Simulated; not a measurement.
# C2H5: levels of theory

Aim: for C2H5, compare levels of theory; the runs are relaxing the atoms, harmonic vibrations and single point.

Method: DFT unrestricted B3LYP+D3(BJ), Gaussian basis def2-TZVP, and further levels as typed in the inputs.

**1. Starting point**

Bond lengths: C1–C2 1.484 Å, C1–H3 1.094 Å, C1–H4 1.094 Å, C1–H5 1.093 Å, C2–H6 1.084 Å, C2–H7 1.084 Å. Angles: C1–C2–H6 120.2°, C1–C2–H7 120.2°, H6–C2–H7 119.0°, C2–C1–H3 110.3°, C2–C1–H4 110.3°, C2–C1–H5 110.3°, H3–C1–H4 108.3°, H3–C1–H5 108.8°, H4–C1–H5 108.8°.

Coordinates:

```xyz
7

C    -0.6220    0.0936    0.0163
C     0.8438   -0.1199   -0.0663
H    -1.1476   -0.6339   -0.6086
H    -0.8800    1.0970   -0.3336
H    -0.9637   -0.0176    1.0487
H     1.2438   -1.1213   -0.1731
H     1.5257    0.7021    0.1166
```

**2. Relaxing the atoms: C2H5**

Contents of input.yaml:

```yaml
relax:
  f_tol: 0.001
  max_steps: 200
crystal:
  periodic: [false, false, false]
  atoms:
    - { symbol: C, position_ang: [-0.62198, 0.09357, 0.01625] }
    - { symbol: C, position_ang: [0.84378, -0.1199, -0.06632] }
    - { symbol: H, position_ang: [-1.14761, -0.63387, -0.60858] }
    - { symbol: H, position_ang: [-0.88005, 1.097, -0.33359] }
    - { symbol: H, position_ang: [-0.96367, -0.01764, 1.04872] }
    - { symbol: H, position_ang: [1.24383, -1.12129, -0.17309] }
    - { symbol: H, position_ang: [1.5257, 0.70213, 0.11661] }
magnetization:
  spin_polarized: true
  initial_magnetization: 1
basis:
  gaussian: { orbitals: def2-TZVP }
hamiltonian:
  xc: { name: B3LYP }
  dispersion: d3bj
```

Started as:

```console
$ dft run input.yaml --threads 4 --pin off --max-ram 16384MiB --backend cpu --events-out ev --progress --plain --runs-dir out
```

Log, cut to the lines that bear on the results:

```text
Warning: RAYON_NUM_THREADS=4 ignored (pool sized by the plan → 4); use --threads N
[...]
Functional definition: B3LYP
[...]
580 factors; their error is unknown
[...]
mean field -2154.92596513 eV, -79.1920685574 hartree, gradient 8.5e-6 eV, S^2 0.753965; 0 other end points of the search recorded, 0 dependent functions left out
[...]
reference -2154.92618002 eV, -79.1920764542 hartree; 9, 8 occupied and 83, 84 virtual orbitals, 580 factors
relax step   1: F+E_penalty+E_count = -2155.05248868 eV  Δ(F+E_penalty+E_count) = +0.000e0 eV  max|allowed force component| = 3.947e-1 eV/Å  Δτ_max = 0.0000 Å  (28 SCF iters, accepted)
[...]
relax step   4: F+E_penalty+E_count = -2155.06496030 eV  Δ(F+E_penalty+E_count) = -8.530e-5 eV  max|allowed force component| = 5.093e-3 eV/Å  Δτ_max = 0.0013 Å  (32 SCF iters, accepted)
[...]
relax step   5: F+E_penalty+E_count = -2155.06496084 eV  Δ(F+E_penalty+E_count) = -5.473e-7 eV  max|allowed force component| = 8.475e-4 eV/Å  Δτ_max = 0.0003 Å  (31 SCF iters, accepted)
580 factors; their error is unknown
[...]
mean field -2154.93881853 eV, -79.1925409112 hartree, gradient 1.5e-5 eV, S^2 0.753997; 1 other end points of the search recorded, 0 dependent functions left out
[...]
reference -2154.93903406 eV, -79.1925488317 hartree; 9, 8 occupied and 83, 84 virtual orbitals, 580 factors
Total energy: -2155.06517637 eV, -79.1971844761 hartree
Atom 0 at    -0.613107     0.093461     0.008286 Å, force     0.000713    -0.000168     0.000343 eV/Å
Atom 1 at     0.852434    -0.121200    -0.066553 Å, force     0.000575    -0.000220     0.000848 eV/Å
Atom 2 at    -1.161867    -0.632616    -0.596181 Å, force    -0.000243     0.000380    -0.000007 eV/Å
Atom 3 at    -0.894601     1.096311    -0.321501 Å, force    -0.000341    -0.000270    -0.000111 eV/Å
Atom 4 at    -0.990456    -0.011695     1.037339 Å, force     0.000263     0.000053    -0.000589 eV/Å
Atom 5 at     1.264214    -1.115088    -0.174154 Å, force    -0.000560    -0.000377    -0.000320 eV/Å
Atom 6 at     1.543382     0.690828     0.112763 Å, force    -0.000407     0.000602    -0.000164 eV/Å
Dipole moment:    -0.057281     0.004383     0.028148 e Å
```

Wall time 3.7 s (4 threads of AMD EPYC 7R13 (Zen 3), shared host); peak memory 0.17 GiB.

Step by step:

| step | E - E(step 1) (eV) | largest force component (eV/Å) |
| --- | --- | --- |
| 1 | 0.0000 | 0.3947 |
| 2 | -0.0113 | 0.1908 |
| 3 | -0.0124 | 0.0732 |
| 4 | -0.0125 | 0.0051 |
| 5 | -0.0125 | 0.0008 |

Step 1 is the start.

Before: Bond lengths: C1–C2 1.484 Å, C1–H3 1.094 Å, C1–H4 1.094 Å, C1–H5 1.093 Å, C2–H6 1.084 Å, C2–H7 1.084 Å. Angles: C1–C2–H6 120.2°, C1–C2–H7 120.2°, H6–C2–H7 119.0°, C2–C1–H3 110.3°, C2–C1–H4 110.3°, C2–C1–H5 110.3°, H3–C1–H4 108.3°, H3–C1–H5 108.8°, H4–C1–H5 108.8°.

After: Bond lengths: C1–C2 1.483 Å, C1–H3 1.093 Å, C1–H4 1.093 Å, C1–H5 1.101 Å, C2–H6 1.081 Å, C2–H7 1.081 Å. Angles: C1–C2–H6 121.0°, C1–C2–H7 121.0°, H6–C2–H7 117.6°, C2–C1–H3 111.9°, C2–C1–H4 111.9°, C2–C1–H5 111.8°, H3–C1–H4 108.3°, H3–C1–H5 106.3°, H4–C1–H5 106.3°.

**3. Harmonic vibrations**

It takes the final geometry of step 2.

Contents of input.yaml:

```yaml
crystal:
  periodic: [false, false, false]
  atoms:
    - { symbol: C, position_ang: [-0.61310665, 0.09346092, 0.00828615] }
    - { symbol: C, position_ang: [0.85243399, -0.12120048, -0.06655259] }
    - { symbol: H, position_ang: [-1.16186711, -0.63261628, -0.59618062] }
    - { symbol: H, position_ang: [-0.89460075, 1.0963106, -0.32150148] }
    - { symbol: H, position_ang: [-0.99045591, -0.01169458, 1.03733908] }
    - { symbol: H, position_ang: [1.26421429, -1.11508782, -0.17415352] }
    - { symbol: H, position_ang: [1.54338214, 0.69082764, 0.11276299] }
magnetization:
  spin_polarized: true
  initial_magnetization: 1
basis:
  gaussian: { orbitals: def2-TZVP }
hamiltonian:
  xc: { name: B3LYP }
  dispersion: d3bj
phonons: {}
```

Started as:

```console
$ dft run input.yaml --threads 4 --pin off --max-ram 16384MiB --backend cpu --events-out ev --progress --plain --runs-dir out
```

Log, cut to the lines that bear on the results:

```text
Warning: RAYON_NUM_THREADS=4 ignored (pool sized by the plan → 4); use --threads N
[...]
[... 1 set-up line as earlier in the session ...]
[...]
580 factors; their error is unknown
[...]
mean field -2154.93881871 eV, -79.1925409176 hartree, gradient 8.4e-6 eV, S^2 0.753997; 0 other end points of the search recorded, 0 dependent functions left out
[...]
reference -2154.93903429 eV, -79.1925488401 hartree; 9, 8 occupied and 83, 84 virtual orbitals, 580 factors
[...]
580 factors; their error is unknown
mean field -2154.93867265 eV, -79.1925355498 hartree, gradient 1.8e-6 eV, S^2 0.754005; 0 other end points of the search recorded, 0 dependent functions left out
[...]
reference -2154.93888818 eV, -79.1925434707 hartree; 9, 8 occupied and 83, 84 virtual orbitals, 580 factors
[...]
580 factors; their error is unknown
[...]
reference -2154.93903427 eV, -79.1925488392 hartree; 9, 8 occupied and 83, 84 virtual orbitals, 580 factors
Total energy: -2155.06517660 eV, -79.1971844845 hartree
Atom 0 at    -0.613107     0.093461     0.008286 Å, force     0.000709    -0.000164     0.000343 eV/Å
Atom 1 at     0.852434    -0.121200    -0.066553 Å, force     0.000576    -0.000224     0.000848 eV/Å
Atom 2 at    -1.161867    -0.632616    -0.596181 Å, force    -0.000241     0.000379    -0.000008 eV/Å
Atom 3 at    -0.894601     1.096311    -0.321501 Å, force    -0.000342    -0.000269    -0.000111 eV/Å
Atom 4 at    -0.990456    -0.011695     1.037339 Å, force     0.000262     0.000053    -0.000587 eV/Å
Atom 5 at     1.264214    -1.115088    -0.174154 Å, force    -0.000558    -0.000376    -0.000320 eV/Å
Atom 6 at     1.543382     0.690828     0.112763 Å, force    -0.000407     0.000602    -0.000165 eV/Å
Dipole moment:    -0.057281     0.004383     0.028148 e Å
Vibrations: 106.50 492.01 814.99 982.67 1064.85 1196.23 1400.93 1467.51 1479.96 1482.44 2947.38 3039.54 3082.41 3148.22 3245.56 cm⁻¹, zero-point energy 1.608768 eV
```

Run time: 8.8 s. Hardware: 4 threads of AMD EPYC 7R13 (Zen 3), shared host; peak memory 0.16 GiB.

Harmonic frequencies from the force constants, with rigid motions projected out (i: imaginary):

```
mode  cm⁻¹
   1   106
   2   492
   3   815
   4   983
   5  1065
   6  1196
   7  1401
   8  1468
   9  1480
  10  1483
  11  2948
  12  3040
  13  3083
  14  3149
  15  3246
```

**4. Single point: unrestricted Hartree-Fock, Gaussian basis def2-TZVP**

It takes the final geometry of step 2.

Changes to input.yaml since step 3:

```diff
@@ -16,4 +16,2 @@
 hamiltonian:
-  xc: { name: B3LYP }
-  dispersion: d3bj
-phonons: {}
+  xc: hf
```

Started as:

```console
$ dft run input.yaml --threads 4 --pin off --max-ram 16384MiB --backend cpu --events-out ev --progress --plain --runs-dir out
```

Log:

```text
Warning: RAYON_NUM_THREADS=4 ignored (pool sized by the plan → 4); use --threads N
Engine: dft, x86_64-unknown-linux-gnu
Functional definition: HF
  exchange = exact_x
  correlation = 0
686 factors; their error is unknown
mean field evaluation 1: about -2137.6426 eV, gradient 1.8e1 eV
mean field evaluation 2: about -2139.2624 eV, gradient 6.5e0 eV
mean field evaluation 4: about -2139.5534 eV, gradient 5.4e-1 eV
mean field evaluation 8: about -2139.5587 eV, gradient 1.1e-1 eV
mean field evaluation 16: about -2139.5869 eV, gradient 1.1e-5 eV
mean field -2139.58691770 eV, -78.6283689613 hartree, gradient 1.1e-5 eV, S^2 0.763404; 0 other end points of the search recorded, 0 dependent functions left out
reference -2139.58691770 eV, -78.6283689613 hartree; 9, 8 occupied and 83, 84 virtual orbitals, 686 factors
Total energy: -2139.58691770 eV, -78.6283689613 hartree
```

It took 0.26 s on 4 threads of AMD EPYC 7R13 (Zen 3), shared host; peak memory 0.13 GiB.

**5. Single point: unrestricted LDA, Gaussian basis def2-TZVP**

It takes the final geometry of step 2.

Changes to input.yaml since step 4:

```diff
@@ -16,2 +16,2 @@
 hamiltonian:
-  xc: hf
+  xc: lda
```

Started as:

```console
$ dft run input.yaml --threads 4 --pin off --max-ram 16384MiB --backend cpu --events-out ev --progress --plain --runs-dir out
```

Log:

```text
Warning: RAYON_NUM_THREADS=4 ignored (pool sized by the plan → 4); use --threads N
[... 1 set-up line as earlier in the session ...]
Functional definition: SPW92
  exchange = slater_x
  correlation = pw_c
580 factors; their error is unknown
mean field evaluation 1: about -2123.7870 eV, gradient 4.5e1 eV
mean field evaluation 2: about -2110.2090 eV, gradient 6.5e1 eV
mean field evaluation 4: about -2133.3800 eV, gradient 2.1e0 eV
mean field evaluation 8: about -2133.3781 eV, gradient 4.4e-2 eV
mean field evaluation 16: about -2133.3781 eV, gradient 2.8e-5 eV
mean field -2133.37809740 eV, -78.4001990237 hartree, gradient 2.8e-5 eV, S^2 0.752275; 0 other end points of the search recorded, 0 dependent functions left out
reference -2133.37812741 eV, -78.4002001267 hartree; 9, 8 occupied and 83, 84 virtual orbitals, 580 factors
Total energy: -2133.37812741 eV, -78.4002001267 hartree
```

Run time: 0.33 s. Hardware: 4 threads of AMD EPYC 7R13 (Zen 3), shared host; peak memory 0.14 GiB.

**6. Single point: unrestricted PBE, Gaussian basis def2-TZVP**

It takes the final geometry of step 2.

Changes to input.yaml since step 5:

```diff
@@ -16,2 +16,2 @@
 hamiltonian:
-  xc: lda
+  xc: pbe
```

Started as:

```console
$ dft run input.yaml --threads 4 --pin off --max-ram 16384MiB --backend cpu --events-out ev --progress --plain --runs-dir out
```

Log:

```text
Warning: RAYON_NUM_THREADS=4 ignored (pool sized by the plan → 4); use --threads N
[... 1 set-up line as earlier in the session ...]
Functional definition: PBE
  parameter kappa = 0.804
  parameter beta = 0.06672455060314922
  exchange = pbe_x(kappa = kappa, mu = beta*pi^2/3)
  correlation = pbe_c(beta = beta)
580 factors; their error is unknown
mean field evaluation 1: about -2142.7632 eV, gradient 4.2e1 eV
mean field evaluation 2: about -2131.2370 eV, gradient 6.0e1 eV
mean field evaluation 4: about -2151.4550 eV, gradient 1.7e0 eV
mean field evaluation 8: about -2151.4451 eV, gradient 4.9e-2 eV
mean field evaluation 16: about -2151.4451 eV, gradient 4.2e-5 eV
mean field -2151.44506705 eV, -79.0641479122 hartree, gradient 4.2e-5 eV, S^2 0.753697; 0 other end points of the search recorded, 0 dependent functions left out
reference -2151.44510035 eV, -79.0641491360 hartree; 9, 8 occupied and 83, 84 virtual orbitals, 580 factors
Total energy: -2151.44510035 eV, -79.0641491360 hartree
```

Run time: 0.5 s. Hardware: 4 threads of AMD EPYC 7R13 (Zen 3), shared host; peak memory 0.14 GiB.

**7. Single point: unrestricted r2SCAN, Gaussian basis def2-TZVP**

It takes the final geometry of step 2.

Changes to input.yaml since step 6:

```diff
@@ -16,2 +16,2 @@
 hamiltonian:
-  xc: pbe
+  xc: r2scan
```

Started as:

```console
$ dft run input.yaml --threads 4 --pin off --max-ram 16384MiB --backend cpu --events-out ev --progress --plain --runs-dir out
```

Log:

```text
Warning: RAYON_NUM_THREADS=4 ignored (pool sized by the plan → 4); use --threads N
[... 1 set-up line as earlier in the session ...]
Functional definition: r2SCAN
  parameter k0 = 0.174
  parameter k1 = 0.065
  parameter a1 = 4.9479
  exchange = r2scan_x(k0 = k0, k1 = k1, a1 = a1)
  correlation = r2scan_c
580 factors; their error is unknown
mean field evaluation 1: about -2146.3169 eV, gradient 3.8e1 eV
mean field evaluation 2: about -2142.0839 eV, gradient 4.6e1 eV
mean field evaluation 4: about -2153.3600 eV, gradient 7.4e-1 eV
mean field evaluation 8: about -2153.3656 eV, gradient 1.7e-2 eV
mean field evaluation 16: about -2153.3415 eV, gradient 3.9e-5 eV
mean field -2153.34146413 eV, -79.1338392193 hartree, gradient 4.1e-5 eV, S^2 0.757001; 0 other end points of the search recorded, 0 dependent functions left out
reference -2153.34147494 eV, -79.1338396168 hartree; 9, 8 occupied and 83, 84 virtual orbitals, 580 factors
Total energy: -2153.34147494 eV, -79.1338396168 hartree
```

Run time: 0.88 s. Hardware: 4 threads of AMD EPYC 7R13 (Zen 3), shared host; peak memory 0.18 GiB.

[end of part 1 of 2]
